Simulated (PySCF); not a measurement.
Isomers of C5H11N, one GFN2-xTB conformer each. Single-point energies are computed at PBE0/pcSseg-1 (PySCF, gas phase, no added dispersion term), electronic only.

```tsv
SMILES	GFN2-xTB relative energy (kcal/mol)
CCC/C=N/C	18.8
CCNC1CC1	25.3
C/C=C/CNC	30.6
C[C@H]1CCN1C	14.6
CN1CCCC1	1.7
C1CCNCC1	0.0
NC1CCCC1	4.5
```

Conformers: `[CH3:1][CH2:2][CH2:3]/[CH:4]=[N:5]/[CH3:6]` with C1–C2–C3–C4 66°, C2–C3–C4–N5 -125°; `[CH3:1][CH2:2][NH:3][CH:4]1[CH2:5][CH2:6]1` with C1–C2–N3–C4 66°, C2–N3–C4–C5 -164°; `[CH3:1]/[CH:2]=[CH:3]/[CH2:4][NH:5][CH3:6]` with C2–C3–C4–N5 112°, C3–C4–N5–C6 68°; `[CH3:1][C@H:2]1[CH2:3][CH2:4][N:5]1[CH3:6]` with C1–C2–C3–C4 131°, C2–C3–C4–N5 -14°, C3–C4–N5–C6 139°, C1–C2–N5–C4 -135°; `[CH3:1][N:2]1[CH2:3][CH2:4][CH2:5][CH2:6]1` with C1–N2–C3–C4 -166°, N2–C3–C4–C5 20°, C3–C4–C5–C6 6°, C4–C5–C6–N2 -30°; `[CH2:1]1[CH2:2][CH2:3][NH:4][CH2:5][CH2:6]1` with C6–C1–C2–C3 -55°, C1–C2–C3–N4 56°, C2–C3–N4–C5 -56°, C3–N4–C5–C6 56°; `[NH2:1][CH:2]1[CH2:3][CH2:4][CH2:5][CH2:6]1` with H–N1–C2–C3 61° and 180°, N1–C2–C3–C4 -108°, C2–C3–C4–C5 -36°, C3–C4–C5–C6 42°, C4–C5–C6–C2 -32°.

**Question.** What does PBE0/pcSseg-1 give for the same structures?

**Answer.** 
```csv
SMILES,PBE0/pcSseg-1 E (Eh),PBE0/pcSseg-1 (kcal/mol),GFN2-xTB (kcal/mol),point group
C1CCNCC1,-251.56710,0.0,0.0,Cs
NC1CCCC1,-251.56599,0.7,4.5,C1
CN1CCCC1,-251.55582,7.1,1.7,near Cs
CCC/C=N/C,-251.54608,13.2,18.8,C1
C[C@H]1CCN1C,-251.53200,22.0,14.6,C1
C/C=C/CNC,-251.53101,22.6,30.6,C1
CCNC1CC1,-251.52418,26.9,25.3,C1
```

Both levels put the same isomer lowest; measured from each level's own lowest isomer, the values differ by up to 8.0 kcal/mol (C/C=C/CNC: 30.6 against 22.6). As drawn, the highest has a three-membered ring, which the lowest lacks. Neighbours under 2.5 kcal/mol apart (C1CCNCC1 and NC1CCCC1; C[C@H]1CCN1C and C/C=C/CNC) can change places with a better method, another conformer or zero-point energy.

**Question.** Which frontier levels, dipoles and rotational constants go with these structures?

**Answer.** 
```
      SMILES  HOMO (eV, PBE0/pcSseg-1)  LUMO (eV)  dipole (D)     A, B, C (MHz)
    C1CCNCC1                     -6.12       1.46        1.20  4565, 4453, 2586
    NC1CCCC1                     -6.53       1.29        1.27  5825, 3207, 2468
    CN1CCCC1                     -6.09       1.41        0.53  6713, 3182, 2368
   CCC/C=N/C                     -6.99       0.22        1.36  7652, 1754, 1560
C[C@H]1CCN1C                     -6.07       1.61        0.83  4840, 3608, 2339
   C/C=C/CNC                     -6.13       0.54        1.24  9392, 1509, 1409
    CCNC1CC1                     -5.92       1.57        0.93  7516, 2244, 1912
```

**Question.** As an exercise, what shares would exp(−E/RT) give at 2000 K from these electronic energies alone (no entropy, no degeneracies)?

**Answer.** RT = 3.974 kcal/mol: C1CCNCC1 48.8 %, NC1CCCC1 40.9 %, CN1CCCC1 8.2 %, CCC/C=N/C 1.8 %, C[C@H]1CCN1C 0.2 %, C/C=C/CNC 0.2 %, CCNC1CC1 0.1 %.

Run times: 7 timed runs behind this (PBE0/pcSseg-1 NMR shielding; inputs of 17 atoms) needed 14 to 29 s of wall time each (median 18 s), on one thread of Intel Xeon at 2.7 GHz (where recorded). Some hosts were shared, so the times are rough.
